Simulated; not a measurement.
Input file:

```yaml
crystal:
  periodic: [false, false, false]
  atoms:
    - {symbol: N, position_ang: [0.080333, -0.080417, 0.081053]}
    - {symbol: H, position_ang: [0.670676, 0.511885, 0.671267]}
    - {symbol: H, position_ang: [-0.512588, -0.668663, 0.672737]}
    - {symbol: H, position_ang: [-1.946313, 1.948345, -1.963774]}
    - {symbol: H, position_ang: [0.671894, -0.674070, -0.506578]}
basis:
  gaussian: {orbitals: "6-31G*", point_charges: [{charge: 1.00, position_ang: [4.233, -0.465, 0.026]}]}
total_charge: 1
magnetization: {spin_polarized: false}
hamiltonian: {xc: {name: PBE}}
correlation: {method: ccsdt, electrons: all, diis_vectors: 12}
scf: {lower_state_search: off}
output: {forces: true}
```

```sh
$ dft run in.yaml --threads 1 --pin off --events-out ev --progress --plain --max-ram 2393MiB
```

Log:

```
these checks for a lower state are left out or cut short: starts, cluster_reference, orbital_swaps, neighbouring_geometries, increment
433 factors; integrals over basis functions are off by at most 8.9e-8 eV
mean field evaluation 1: about -1514.7649 eV, gradient 1.0e2 eV
mean field evaluation 2: about -1514.7588 eV, gradient 1.0e2 eV
mean field evaluation 4: about -1532.2658 eV, gradient 3.6e1 eV
mean field evaluation 8: about -1508.7972 eV, gradient 5.3e1 eV
mean field evaluation 16: about -1536.8450 eV, gradient 1.8e-3 eV
mean field -1536.84504478 eV, -56.4780136846 hartree, gradient 1.1e-6 eV, S^2 0.000000; 0 other end points of the search recorded, 0 dependent functions left out; unrestricted orbitals would lower it
reference -1526.44776741 eV, -56.0959207888 hartree; 5, 5 occupied and 18, 18 virtual orbitals, 433 factors
second order -7.08712789 eV of doubles, -0.97054643 eV of singles
cycle   1  -6.23781799 eV  change   -4.6e-1 eV  update   9.0e-2
cycle   2  -6.70540223 eV  change   -4.7e-1 eV  update   5.0e-2
cycle   3  -6.73785634 eV  change   -3.2e-2 eV  update   4.7e-2
cycle   4  -6.92240963 eV  change   -1.8e-1 eV  update   4.1e-2
cycle   5  -7.06448973 eV  change   -1.4e-1 eV  update   4.1e-2
...
cycle  19  -7.57994251 eV  change    2.3e-3 eV  update   3.6e-4
cycle  20  -7.58139962 eV  change   -1.5e-3 eV  update   2.2e-4
cycle  21  -7.58184258 eV  change   -4.4e-4 eV  update   1.5e-4
cycle  22  -7.58158096 eV  change    2.6e-4 eV  update   7.8e-5
cycle  23  -7.58158187 eV  change   -9.0e-7 eV  update   1.2e-5
cycle  24  -7.58155810 eV  change    2.4e-5 eV  update   9.3e-6
cycle  25  -7.58155700 eV  change    1.1e-6 eV  update   2.6e-6
cycle  26  -7.58155487 eV  change    2.1e-6 eV  update   8.4e-7
cycle  27  -7.58155653 eV  change   -1.7e-6 eV  update   3.6e-7
cycle  28  -7.58155572 eV  change    8.1e-7 eV  update   1.7e-7
WARN: these amplitudes may be one of several solutions (largest doubles amplitude 0.89, level shift 7.78 eV)
the calculation of the forces begins
Total energy: -1534.02932313 eV, -56.3745378225 hartree
Atom 0 at     0.080333    -0.080417     0.081053 Å, force     1.834654    -1.692793     1.706969 eV/Å
Atom 1 at     0.670676     0.511885     0.671267 Å, force    -0.581535     1.431195    -0.179748 eV/Å
Atom 2 at    -0.512588    -0.668663     0.672737 Å, force    -1.564598     0.201355    -0.199312 eV/Å
Atom 3 at    -1.946313     1.948345    -1.963774 Å, force     0.086119    -0.088962     0.089974 eV/Å
Atom 4 at     0.671894    -0.674070    -0.506578 Å, force    -0.635371     0.204596    -1.386979 eV/Å
Dipole moment:     0.236211    -0.283960     0.294158 e Å
Checks for a lower state left out: starts, cluster_reference, orbital_swaps, neighbouring_geometries, increment
```

Forces (eV/Å):
```
N    1.835 -1.693  1.707
H   -0.582  1.431 -0.180
H   -1.565  0.201 -0.199
H    0.086 -0.089  0.090
H   -0.635  0.205 -1.387
```

Ran on 1 thread of Arm Neoverse V2, shared host: 3.6 s wall, 0.19 GiB peak host memory.
